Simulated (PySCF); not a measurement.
# One shape, several levels: C3H4N2O (SMILES NC1=NC=C1O)

Wanted: a comparison of 5 runs (HF/STO-3G, HF/3-21G, B3LYP/6-31G*, B2PLYP/def2-SVP) of C3H4N2O. Input form: a Python script.

The calculation is run with PySCF 2.14.0.

## 1. The system as given

C3H4N2O: 10 atoms, total charge 0, spin state singlet. As SMILES, `NC1=NC=C1O`. The coordinates come from a PBE0-D4/def2-TZVP relaxation. This is one conformer, not always the lowest.

Bond lengths: N1–C2 1.334 Å, C2–N3 1.288 Å, N3–C4 1.540 Å, C2–C5 1.523 Å, C4–C5 1.328 Å, C5–O6 1.342 Å, N1–H7 1.006 Å, N1–H8 1.002 Å, C4–H9 1.079 Å, O6–H10 0.963 Å. Some angles: N1–C2–N3 132.1°, N1–C2–C5 132.4°, N3–C2–C5 95.5°, C2–N3–C4 86.1°, N3–C4–C5 93.1°, C2–C5–C4 85.4°, C2–C5–O6 131.8°, C4–C5–O6 142.8°, C2–N1–H7 119.4°, C2–N1–H8 120.2°. A long bond or contact: C2–C4 1.939 Å.

## 2. Energy and forces at HF/STO-3G (run 1)

Input file calc.py:

```python
import pyscf.grad
from pyscf import gto

mol = gto.M(
    atom='''
N     -0.071243    -3.319493    -1.235125
C      0.167619    -1.332257     0.297821
N      0.755135    -1.149898     2.653364
C      0.527423     1.726832     2.280899
C     -0.080880     1.501765    -0.143808
O     -0.664617     2.846494    -2.213814
H      0.072754    -5.074293    -0.518163
H     -0.762882    -3.094804    -2.984255
H      0.822787     3.177197     3.683454
H     -0.609059     4.621892    -1.814893
''',
    spin=0,
    basis='sto-3g',
    verbose=4,
    unit='bohr',
    max_memory=1860,
    charge=0,
)

mf = mol.RHF()
mf.conv_tol = 1e-10
mf.kernel()
if not mf.converged:
    mf = mf.newton().run(mf.mo_coeff, mf.mo_occ)

e_tot = mf.e_tot
print('E(%s) = %.9f' % ('HF', e_tot))
grad = mf.Gradients().kernel()
dip = mf.dip_moment()
pop, q = mf.mulliken_pop()
```

The run is started by

```
OMP_NUM_THREADS=1 python calc.py
```

Log:

```text
PySCF version 2.14.0

[... 70 lines left out ...]
converged SCF energy = -295.680655765835
[... 12 lines left out ...]
Dipole moment(X, Y, Z, Debye): -0.93539,  0.86837, -2.30175
[... 45 lines left out ...]
charge of    9H =      0.22862
```

Wall time 1.6 s (1 thread of Arm Neoverse V2, shared host); peak memory 0.12 GiB.

## 3. Energy and forces at HF/3-21G (run 2)

Input file input.py:

```python
from pyscf import gto, scf

system = gto.M(
    atom='''
N       -0.037700      -1.756600      -0.653600
C        0.088700      -0.705000       0.157600
N        0.399600      -0.608500       1.404100
C        0.279100       0.913800       1.207000
C       -0.042800       0.794700      -0.076100
O       -0.351700       1.506300      -1.171500
H        0.038500      -2.685200      -0.274200
H       -0.403700      -1.637700      -1.579200
H        0.435400       1.681300       1.949200
H       -0.322300       2.445800      -0.960400
''',
    verbose=4,
    max_memory=1860,
    basis='3-21g',
)

myscf = scf.RHF(system)
myscf.conv_tol = 1e-10
myscf.kernel()
if not myscf.converged:
    myscf = myscf.newton().run(myscf.mo_coeff, myscf.mo_occ)

e_tot = myscf.e_tot
print(f'total energy: {e_tot:.8f} hartree')
grad = myscf.nuc_grad_method().kernel()
myscf.analyze()
```

The run is started by

```
OMP_NUM_THREADS=1 python input.py
```

Log:

```text
PySCF version 2.14.0

[... 95 lines left out ...]
MO #2   energy= -15.514470757256   occ= 2
[... 11 lines left out ...]
MO #14  energy= -0.719158214204374 occ= 2
[... 11 lines left out ...]
MO #26  energy= 0.290282287110637  occ= 0
[... 11 lines left out ...]
MO #38  energy= 1.03523978759222   occ= 0
[... 11 lines left out ...]
MO #50  energy= 1.56488653528127   occ= 0
[... 11 lines left out ...]
MO #62  energy= 3.9057614722608    occ= 0
[... 75 lines left out ...]
Dipole moment(X, Y, Z, Debye): -1.07512,  1.22337, -2.60343
```

It took 1.8 s on 1 thread of Arm Neoverse V2, shared host; peak memory 0.13 GiB.

## 4. Energy and forces at B3LYP/6-31G(d) (spherical functions) (run 3)

Input file calc.py:

```python
# NC1=NC=C1O
import pyscf.grad
from pyscf import gto, dft

system = gto.M(
    atom=[
    ('N', (-0.037700, -1.756600, -0.653600)),
    ('C', (0.088700, -0.705000, 0.157600)),
    ('N', (0.399600, -0.608500, 1.404100)),
    ('C', (0.279100, 0.913800, 1.207000)),
    ('C', (-0.042800, 0.794700, -0.076100)),
    ('O', (-0.351700, 1.506300, -1.171500)),
    ('H', (0.038500, -2.685200, -0.274200)),
    ('H', (-0.403700, -1.637700, -1.579200)),
    ('H', (0.435400, 1.681300, 1.949200)),
    ('H', (-0.322300, 2.445800, -0.960400)),
],
    basis='6-31g*',
    verbose=4,
    max_memory=1860,
)

calc0 = dft.RKS(system, xc='b3lyp')
calc0.conv_tol = 1e-10
calc0.grids.level = 5
calc0.kernel()
if not calc0.converged:
    calc0 = calc0.newton().run(calc0.mo_coeff, calc0.mo_occ)

etot = calc0.e_tot
print('E = %.10f Eh' % etot)
grad = calc0.Gradients().kernel()
calc0.analyze()
```

The run is started by

```
OMP_NUM_THREADS=1 python calc.py
```

Log:

```text
PySCF version 2.14.0

[... 111 lines left out ...]
MO #7   energy= -1.07349184711717  occ= 2
[... 16 lines left out ...]
MO #24  energy= 0.0590279604447961 occ= 0
[... 16 lines left out ...]
MO #41  energy= 0.669740819961167  occ= 0
[... 16 lines left out ...]
MO #58  energy= 1.23766107097469   occ= 0
[... 16 lines left out ...]
MO #75  energy= 2.09263329545564   occ= 0
[... 16 lines left out ...]
MO #92  energy= 3.20676674735494   occ= 0
[... 105 lines left out ...]
Dipole moment(X, Y, Z, Debye): -1.01240,  0.75025, -2.77751
```

Wall time 38 s (1 thread of Arm Neoverse V2, shared host); peak memory 0.94 GiB.

Run 4 isn't shown in full; the table further down has it.

## 5. A single-point energy at B2PLYP/def2-SVP (run 5)

Input file start.xyz:

```xyz
10

N     -0.037700    -1.756600    -0.653600
C      0.088700    -0.705000     0.157600
N      0.399600    -0.608500     1.404100
C      0.279100     0.913800     1.207000
C     -0.042800     0.794700    -0.076100
O     -0.351700     1.506300    -1.171500
H      0.038500    -2.685200    -0.274200
H     -0.403700    -1.637700    -1.579200
H      0.435400     1.681300     1.949200
H     -0.322300     2.445800    -0.960400
```

Input file input.py:

```python
from pyscf import gto, dft, mp

mol = gto.M(
    atom='start.xyz',
    charge=0,
    max_memory=1860,
    verbose=4,
    basis='def2-svp',
)

myscf = dft.RKS(mol, xc='0.53*HF + 0.47*B88, 0.73*LYP')
myscf.conv_tol = 1e-10
myscf.grids.level = 5
myscf.kernel()
if not myscf.converged:
    myscf = myscf.newton().run(myscf.mo_coeff, myscf.mo_occ)

pt = mp.MP2(myscf, frozen=6).run()
etot = myscf.e_tot + 0.27 * pt.e_corr
print('PT2 part  %.8f' % (0.27 * pt.e_corr))
print('Final energy', etot)
myscf.analyze()
```

The run is started by

```
OMP_NUM_THREADS=1 python input.py
```

Log:

```text
PySCF version 2.14.0

[... 114 lines left out ...]
MO #9   energy= -1.01868700993082  occ= 2
[... 18 lines left out ...]
MO #28  energy= 0.212726629927646  occ= 0
[... 18 lines left out ...]
MO #47  energy= 0.82054486845398   occ= 0
[... 18 lines left out ...]
MO #66  energy= 1.56082735523351   occ= 0
[... 18 lines left out ...]
MO #85  energy= 2.47925397557777   occ= 0
[... 18 lines left out ...]
MO #104 energy= 3.94221168997098   occ= 0
[... 117 lines left out ...]
Dipole moment(X, Y, Z, Debye): -1.00614,  0.82595, -2.82384
```

Wall time 31 s (1 thread of Arm Neoverse V2, shared host); peak memory 0.54 GiB.

## 6. The series

| run | level | integration grid | Cartesian functions | energy (Eh) | dipole moment (D) | HOMO energy (eV) | LUMO energy (eV) | wall time |
| --- | --- | --- | --- | --- | --- | --- | --- | --- |
| 1 | HF/STO-3G | – | no | -295.680656 | 2.63 | -5.23 | 6.65 | 1.6 s |
| 2 | HF/3-21G | – | no | -297.856332 | 3.07 | -7.39 | 3.42 | 1.8 s |
| 3 | B3LYP/6-31G* (spherical functions) | 5 | no | -301.308624 | 3.05 | -4.39 | -0.44 | 38 s |
| 4 | B3LYP/6-31G* (Cartesian functions) | 5 | yes | -301.314839 | 3.04 | -4.39 | -0.44 | 40 s |
| 5 | B2PLYP/def2-SVP | 5 | no | -300.804575 | 3.11 | -5.81 | 0.97 | 31 s |

## 7. Results

| quantity | value |
| --- | --- |
| run 5: total energy | -300.80458 Eh |
| run 5: dipole moment (SCF part) | 3.11 D |
| run 5: HOMO energy (SCF part's orbitals) | -5.81 eV |
| run 5: LUMO energy (SCF part's orbitals) | 0.97 eV |
| run 5: HOMO–LUMO gap (SCF part's orbitals) | 6.77 eV |

In words: The dipole moment (its size) runs from 2.63 D (HF/STO-3G) to 3.11 D (B2PLYP/def2-SVP). The two ends differ in method and basis. A double hybrid's value is that of its SCF part. The HOMO–LUMO gap runs from 3.95 eV (B3LYP/6-31G*) to 11.89 eV (HF/STO-3G). Totals of different functionals can't be ranked against each other. In run 1 the basis is minimal, so the values are rough. All runs together took 1.9 min, the longest 40 s.
